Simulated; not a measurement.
## Volume per atom (Å³) in related cells

A. VN (rock salt, Fm-3m)
B. NbN (rock salt, Fm-3m)
C. TaN (rock salt, Fm-3m)

Plane-wave PAW calculations with the program, its PAW set soft_1. Each column's cells are at rest at that level. No structure search was made; lower ones may exist. The d electrons get no Hubbard U.

```
system    PBE
------  -----
A        8.72
B       10.80
C       10.77
```

With PBE the value is lowest for A and highest for B.
